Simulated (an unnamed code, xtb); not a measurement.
Species: formamide, CH$_{3}$NO, net charge 0, singlet state. SMILES: NC=O

Atoms: N1, C2, O3, H4, H5, H6. Bonds: N1-C2, N1-H4, N1-H5, C2-O3, C2-H6.

Optimised bond lengths (Å) and angles (degrees) at several levels: GFN-FF with xtb; PBE0/def2-TZVP with the unnamed code; MP2/def2-TZVP with the unnamed code.

```
coordinate  GFN-FF  PBE0/def2-TZVP  MP2/def2-TZVP
----------  ------  --------------  -------------
N1-C2        1.353           1.351              …
N1-H4        1.007           1.006              …
N1-H5        1.011           1.003              …
C2-O3        1.206           1.206              …
C2-H6        1.084           1.107              …
C2-N1-H4     120.5           119.3              …
C2-N1-H5     123.6           121.3              …
```

**Question.** Some entries are withheld; supply them.

**Answer.** 
- N1-C2, MP2/def2-TZVP: 1.357
- N1-H4, MP2/def2-TZVP: 1.007
- N1-H5, MP2/def2-TZVP: 1.004
- C2-O3, MP2/def2-TZVP: 1.215
- C2-H6, MP2/def2-TZVP: 1.103
- C2-N1-H4, MP2/def2-TZVP: 119.2
- C2-N1-H5, MP2/def2-TZVP: 121.1
